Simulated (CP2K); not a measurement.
# HF/aug-cc-pVTZ run of NO+ (nitrosonium)

Aim: the energy change on altering one bond length of NO+ (nitrosonium) at HF/aug-cc-pVTZ, from 2 runs. 

The results are computed with CP2K 2026.2.

2 further runs of the same task are left out: 1 that didn't finish, 1 set aside as unsound or not needed.

### 1 The molecule

The species is NO+ (2 atoms), meant as a singlet with charge +1. SMILES: `N#[O+]`. Geometry: the measured bond length.

Bond lengths: N1–O2 1.063 Å.

### 2 A single-point energy at HF/aug-cc-pVTZ

File molecule.inp:

```
&GLOBAL
 PROJECT molecule
 RUN_TYPE ENERGY
 PRINT_LEVEL MEDIUM
&END GLOBAL
&FORCE_EVAL
 METHOD Quickstep
 &DFT
  BASIS_SET_FILE_NAME ./aug_cc_pvtz.basis
  POTENTIAL_FILE_NAME POTENTIAL
  CHARGE 1
  &QS
   METHOD GAPW
   EPS_DEFAULT 1.0E-10
  &END QS
  &MGRID
   CUTOFF 280
   REL_CUTOFF 50
   NGRIDS 4
  &END MGRID
  &POISSON
   PERIODIC NONE
   POISSON_SOLVER MULTIPOLE
  &END POISSON
  &SCF
   SCF_GUESS ATOMIC
   EPS_SCF 1.0E-07
   MAX_SCF 80
   ADDED_MOS 5
   &DIAGONALIZATION
    ALGORITHM STANDARD
   &END DIAGONALIZATION
   &MIXING
    METHOD DIRECT_P_MIXING
    ALPHA 0.4
   &END MIXING
  &END SCF
  &XC
   &XC_FUNCTIONAL NONE
   &END XC_FUNCTIONAL
   &HF
    FRACTION 1
    &SCREENING
     EPS_SCHWARZ 1.0E-10
    &END SCREENING
    &MEMORY
     MAX_MEMORY 1050
    &END MEMORY
   &END HF
  &END XC
  &PRINT
   &MOMENTS
    PERIODIC F
    REFERENCE COM
    MAX_MOMENT 1
   &END MOMENTS
   &MO ON
    ENERGIES T
    OCCUPATION_NUMBERS T
    NDIGITS 6
    &EACH
     QS_SCF 0
    &END EACH
    ADD_LAST NUMERIC
   &END MO
   &LOWDIN ON
   &END LOWDIN
   &HIRSHFELD OFF
   &END HIRSHFELD
  &END PRINT
 &END DFT
 &SUBSYS
  &CELL
   ABC 8.6 8.6 9.7
   PERIODIC NONE
  &END CELL
  &COORD
   N      0.000000     0.000000     0.000000
   O      0.000000     0.000000     1.063220
  &END COORD
  &TOPOLOGY
   &CENTER_COORDINATES
   &END CENTER_COORDINATES
  &END TOPOLOGY
  &KIND N
   BASIS_SET aug-cc-pVTZ
   POTENTIAL ALL
   LEBEDEV_GRID 194
   RADIAL_GRID 100
  &END KIND
  &KIND O
   BASIS_SET aug-cc-pVTZ
   POTENTIAL ALL
   LEBEDEV_GRID 194
   RADIAL_GRID 100
  &END KIND
 &END SUBSYS
&END FORCE_EVAL
```

Launch:

```
OMP_NUM_THREADS=1 cp2k.psmp -i molecule.inp > molecule.out 2>&1
```

Output:

```text
CP2K| version string:                                       CP2K version 2026.2
[...]
 GLOBAL| Method name                                                        CP2K
[...]
 GLOBAL| Run type                                                         ENERGY
[...]
 DFT| Spin restricted Kohn-Sham (RKS) calculation                            RKS
 DFT| Multiplicity                                                             1
[...]
 DFT| Charge                                                                   1
[...]
 QS| Method:                                                                GAPW
[...]
 QS| Density cutoff [a.u.]:                                                140.0
[...]
 QS| Relative density cutoff [a.u.]:                                        25.0
[...]
                             - Atoms:                                          2
[...]
                             - Spherical basis functions:                     92
[...]
 Number of electrons:                                                         14
[...]
     1 P_Mix/Diag. 0.40E+00    8.6     1.16185197      -123.7874208455 -1.24E+02
[...]
    16 DIIS/Diag.  0.18E-07    0.3     0.00000002      -128.9662992669  2.84E-14
  *** SCF run converged in    16 steps ***
[...]
  Overlap energy of the core charge distribution:               0.00000365039750
  Self energy of the core charge distribution:               -120.70969697105313
  Core Hamiltonian energy:                                    -14.93848871525283
  Hartree energy:                                              24.47577568858071
  Exchange-correlation energy:                                  0.00000000000000
  Hartree-Fock Exchange energy:                               -14.36717719731254
[...]
                     Mulliken Population Analysis
 #  Atom  Element  Kind  Atomic population                           Net charge
       1     N        1          6.252078                              0.747922
       2     O        2          7.747922                              0.252078
 # Total charge                             14.000000                  1.000000
[...]
  Dipole moment [Debye]
    X=  0.1942735E-09 Y=  0.1942728E-09 Z= -0.6409490E+00  Total=      0.6409490
 ENERGY| Total FORCE_EVAL ( QS ) energy [hartree]           -128.966299266876490
[...]
```

Wall time 15 s (1 thread of Arm Neoverse V1, shared host); peak memory 0.51 GiB.

### 3 The distorted shape, same level

File calc.inp:

```
&GLOBAL
 PROJECT calc
 RUN_TYPE ENERGY
 PRINT_LEVEL MEDIUM
&END GLOBAL
&FORCE_EVAL
 METHOD Quickstep
 &DFT
  BASIS_SET_FILE_NAME ./aug_cc_pvtz.basis
  POTENTIAL_FILE_NAME POTENTIAL
  CHARGE 1
  &QS
   METHOD GAPW
   EPS_DEFAULT 1.0E-10
  &END QS
  &MGRID
   CUTOFF 280
   REL_CUTOFF 50
   NGRIDS 4
  &END MGRID
  &POISSON
   PERIODIC NONE
   POISSON_SOLVER MULTIPOLE
  &END POISSON
  &SCF
   SCF_GUESS ATOMIC
   EPS_SCF 1.0E-07
   MAX_SCF 80
   ADDED_MOS 10
   &DIAGONALIZATION
    ALGORITHM STANDARD
   &END DIAGONALIZATION
   &MIXING
    METHOD DIRECT_P_MIXING
    ALPHA 0.4
   &END MIXING
  &END SCF
  &XC
   &XC_FUNCTIONAL NONE
   &END XC_FUNCTIONAL
   &HF
    FRACTION 1
    &SCREENING
     EPS_SCHWARZ 1.0E-10
    &END SCREENING
    &MEMORY
     MAX_MEMORY 1050
    &END MEMORY
   &END HF
  &END XC
  &PRINT
   &MOMENTS
    PERIODIC F
    REFERENCE COM
    MAX_MOMENT 1
   &END MOMENTS
   &MO ON
    ENERGIES T
    OCCUPATION_NUMBERS T
    NDIGITS 6
    &EACH
     QS_SCF 0
    &END EACH
    ADD_LAST NUMERIC
   &END MO
   &LOWDIN ON
   &END LOWDIN
   &HIRSHFELD OFF
   &END HIRSHFELD
  &END PRINT
 &END DFT
 &SUBSYS
  &CELL
   ABC 8.6 8.6 9.8
   PERIODIC NONE
  &END CELL
  &COORD
   N      0.000000     0.000000    -0.159480
   O      0.000000     0.000000     1.063220
  &END COORD
  &TOPOLOGY
   &CENTER_COORDINATES
   &END CENTER_COORDINATES
  &END TOPOLOGY
  &KIND N
   BASIS_SET aug-cc-pVTZ
   POTENTIAL ALL
   LEBEDEV_GRID 194
   RADIAL_GRID 100
  &END KIND
  &KIND O
   BASIS_SET aug-cc-pVTZ
   POTENTIAL ALL
   LEBEDEV_GRID 194
   RADIAL_GRID 100
  &END KIND
 &END SUBSYS
&END FORCE_EVAL
```

Launch:

```
OMP_NUM_THREADS=1 cp2k.psmp -i calc.inp -o calc.out
```

Output:

```text
CP2K| version string:                                       CP2K version 2026.2
[...]
 GLOBAL| Method name                                                        CP2K
[...]
 GLOBAL| Run type                                                         ENERGY
[...]
 DFT| Spin restricted Kohn-Sham (RKS) calculation                            RKS
 DFT| Multiplicity                                                             1
[...]
 DFT| Charge                                                                   1
[...]
 QS| Method:                                                                GAPW
[...]
 QS| Density cutoff [a.u.]:                                                140.0
[...]
 QS| Relative density cutoff [a.u.]:                                        25.0
[...]
                             - Atoms:                                          2
[...]
                             - Spherical basis functions:                     92
[...]
 Number of electrons:                                                         14
[...]
     1 P_Mix/Diag. 0.40E+00    8.5     1.05268941      -123.3747305269 -1.23E+02
[...]
    19 DIIS/Diag.  0.50E-07    0.3     0.00000002      -128.8713924143  6.82E-13
  *** SCF run converged in    19 steps ***
[...]
  Overlap energy of the core charge distribution:               0.00000003117707
  Self energy of the core charge distribution:               -120.70969697105313
  Core Hamiltonian energy:                                    -15.65492531557625
  Hartree energy:                                              25.12742789249899
  Exchange-correlation energy:                                  0.00000000000000
  Hartree-Fock Exchange energy:                               -14.13670104250703
[...]
                     Mulliken Population Analysis
 #  Atom  Element  Kind  Atomic population                           Net charge
       1     N        1          6.195840                              0.804160
       2     O        2          7.804160                              0.195840
 # Total charge                             14.000000                  1.000000
[...]
  Dipole moment [Debye]
    X= -0.2251025E-09 Y= -0.2250975E-09 Z= -0.1162200E+01  Total=      1.1622002
 ENERGY| Total FORCE_EVAL ( QS ) energy [hartree]           -128.871392414334224
[...]
```

Run time: 16 s. Hardware: 1 thread of Arm Neoverse V1, shared host; peak memory 0.51 GiB.

### 4 Results

At HF/aug-cc-pVTZ:

```
                                                         quantity          value
                                        first shape: total energy  -128.96630 Eh
                                         first shape: HOMO energy      -30.98 eV
                                         first shape: LUMO energy       -7.61 eV
                                       first shape: HOMO–LUMO gap       23.38 eV
                                    distorted shape: total energy  -128.87139 Eh
                                     distorted shape: HOMO energy      -28.75 eV
                                     distorted shape: LUMO energy       -9.64 eV
                                   distorted shape: HOMO–LUMO gap       19.11 eV
energy change with the N1–O2 bond stretched from 1.063 to 1.223 Å       2.583 eV
```

**Reading.** With the N1–O2 bond stretched from 1.063 to 1.223 Å the energy rises by 2.58 eV (249 kJ/mol). The first shape isn't relaxed at this level, so the change isn't measured from a minimum.
